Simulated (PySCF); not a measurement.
# revPBE/def2-TZVPP run of [NH4]+ (ammonium)

What is the vertical singlet–triplet gap of [NH4]+ (ammonium) at revPBE/def2-TZVPP? Input form: a Python script.

The results are computed with PySCF 2.14.0.

5 further runs of the same task are left out: 1 that didn't finish, 4 set aside as unsound or not needed. Runs told in other sessions of the task aren't counted.

### Step 1. The molecule

The species is [NH4]+ (5 atoms), meant as a singlet with charge +1. As SMILES, `[NH4+]`. The shape is that of a GFN2-xTB optimisation.

Bond lengths: N1–H2 1.030 Å, N1–H3 1.029 Å, N1–H4 1.030 Å, N1–H5 1.030 Å. Angles: H2–N1–H3 109.5°, H2–N1–H4 109.4°, H2–N1–H5 109.5°, H3–N1–H4 109.5°, H3–N1–H5 109.4°, H4–N1–H5 109.5°.

### Step 2. The energy at revPBE/def2-TZVPP

Input file job.py:

```python
from pyscf import gto, dft

molecule = gto.Mole()
molecule.atom = '''
N      0.000151     0.000094    -0.000019
H      0.861469    -0.851737     1.522458
H     -1.847963     0.411091     0.447015
H      0.045505    -1.204417    -1.527314
H      0.940857     1.644969    -0.442139
'''
molecule.charge = 1
molecule.basis = 'def2-tzvpp'
molecule.max_memory = 1860
molecule.unit = 'bohr'
molecule.spin = 0
molecule.verbose = 3
molecule.build()

mf = dft.RKS(molecule)
mf.xc = 'revpbe'
mf.grids.level = 5
mf.conv_tol = 1e-10
mf.kernel()
if not mf.converged:
    mf = mf.newton().run(mf.mo_coeff, mf.mo_occ)

e_final = mf.e_tot
print('E = %.10f Eh' % e_final)
```

Run with:

```
$ OMP_NUM_THREADS=1 python job.py
```

What it wrote:

```text
converged SCF energy = -56.9082621262252
E = -56.9082621262 Eh
```

Run time: 4.8 s. Hardware: 1 thread of Arm Neoverse V2, shared host; peak memory 0.4 GiB.

### Step 3. The triplet at the same level

Input file job.py:

```python
from pyscf import gto, dft

system = gto.M(
    atom=[
    ('N', (0.000080, 0.000050, -0.000010)),
    ('H', (0.455870, -0.450720, 0.805650)),
    ('H', (-0.977900, 0.217540, 0.236550)),
    ('H', (0.024080, -0.637350, -0.808220)),
    ('H', (0.497880, 0.870480, -0.233970)),
],
    verbose=3,
    charge=1,
    spin=2,
    max_memory=1860,
    basis='def2-tzvpp',
)

mf = dft.UKS(system)
mf.xc = 'revpbe'
mf.conv_tol = 1e-10
mf.grids.level = 5
mf.kernel()
if not mf.converged:
    mf = mf.newton().run(mf.mo_coeff, mf.mo_occ)

energy = mf.e_tot
print('E = %.10f Eh' % energy)
```

Run with:

```
$ OMP_NUM_THREADS=1 python job.py
```

What it wrote:

```text
WARN: HOMO -0.0259801125490142 >= LUMO -0.497792576521622

WARN: HOMO -0.382215739275001 >= LUMO -0.964123842343877

WARN: HOMO -0.343970565416122 >= LUMO -0.872141527382982

WARN: HOMO -0.336115779249532 >= LUMO -0.851602401805643

WARN: HOMO -0.332588725181452 >= LUMO -0.846455819134215

WARN: HOMO -0.33277932401672 >= LUMO -0.845961223991498

WARN: HOMO -0.332939136124779 >= LUMO -0.845674874417228

WARN: HOMO -0.333005102439266 >= LUMO -0.845802570180854

WARN: HOMO -0.333007534854552 >= LUMO -0.845807343225218

WARN: HOMO -0.333006570236293 >= LUMO -0.845804546561495

WARN: HOMO -0.333006175889174 >= LUMO -0.845804708854469

WARN: HOMO -0.333011613991182 >= LUMO -0.845806728454798

WARN: HOMO -0.333019268279571 >= LUMO -0.845814021345688

WARN: HOMO -0.333004007990276 >= LUMO -0.845805055913936

WARN: HOMO -0.333000634474217 >= LUMO -0.845837603566971

WARN: HOMO -0.332993503318768 >= LUMO -0.845849076714812

WARN: HOMO -0.332991680917139 >= LUMO -0.845858559993331

WARN: HOMO -0.333007441183703 >= LUMO -0.845805347878956

WARN: HOMO -0.333001969223702 >= LUMO -0.845794011793528

WARN: HOMO -0.333002602723603 >= LUMO -0.846042188760087

WARN: HOMO -0.333002531923519 >= LUMO -0.84609169814041

WARN: HOMO -0.333008786179484 >= LUMO -0.846156462480304

WARN: HOMO -0.333014608703621 >= LUMO -0.846154383264133

WARN: HOMO -0.333035726965285 >= LUMO -0.846092293448448

WARN: HOMO -0.333010858311084 >= LUMO -0.84634289117786

WARN: HOMO -0.332983770875941 >= LUMO -0.846404787474881

WARN: HOMO -0.333041331009511 >= LUMO -0.846487255918681

WARN: HOMO -0.333013874269128 >= LUMO -0.846479300199942

WARN: HOMO -0.333005801086721 >= LUMO -0.846537130696607

WARN: HOMO -0.333002787489178 >= LUMO -0.846470515352715

WARN: HOMO -0.333026287988467 >= LUMO -0.846378301579732

WARN: HOMO -0.333038646993593 >= LUMO -0.846376602815216

WARN: HOMO -0.332998037899777 >= LUMO -0.846435890836388

WARN: HOMO -0.332983710759152 >= LUMO -0.846455371268582

WARN: HOMO -0.333001262065793 >= LUMO -0.846452746651143

WARN: HOMO -0.332997573548944 >= LUMO -0.846455157807482

WARN: HOMO -0.332980827623494 >= LUMO -0.846451659277714

WARN: HOMO -0.332983566947533 >= LUMO -0.846455678751176

WARN: HOMO -0.332980732630816 >= LUMO -0.84645131996828

WARN: HOMO -0.332980505764809 >= LUMO -0.846450436499462

WARN: HOMO -0.332980596108612 >= LUMO -0.846451057007456

WARN: HOMO -0.332981055010741 >= LUMO -0.846448222404804

WARN: HOMO -0.332980797667702 >= LUMO -0.8464467486012

WARN: HOMO -0.332980363729646 >= LUMO -0.846441173582011

WARN: HOMO -0.332980867441563 >= LUMO -0.846442453967903

WARN: HOMO -0.332981196848117 >= LUMO -0.846440643159544

WARN: HOMO -0.332981187163398 >= LUMO -0.846439298572862

WARN: HOMO -0.332981227524378 >= LUMO -0.84643943595218

converged SCF energy = -56.3870120168015  <S^2> = 2.0023311  2S+1 = 3.0015536
E = -56.3870120168 Eh
```

It took 40 s on 1 thread of Arm Neoverse V2, shared host; peak memory 0.42 GiB.

### Step 4. What came out

Level: revPBE/def2-TZVPP.

| quantity | value |
| --- | --- |
| singlet: total energy | -56.90826 Eh |
| singlet: HOMO energy | -20.93 eV |
| singlet: LUMO energy | -6.84 eV |
| singlet: HOMO–LUMO gap | 14.09 eV |
| triplet: total energy | -56.38701 Eh |
| triplet: HOMO energy (highest over α and β) | -9.06 eV |
| triplet: ⟨S²⟩ | 2.002 |
| vertical energy of the triplet above the singlet | 14.184 eV |

At this shape the triplet lies 14.18 eV (327 kcal/mol) above the singlet. Mulliken charges (singlet) run from -0.14 on N1 to +0.28 on H2; they depend strongly on the basis. Mulliken charges (triplet) run from +0.05 on H2 to +0.70 on N1.
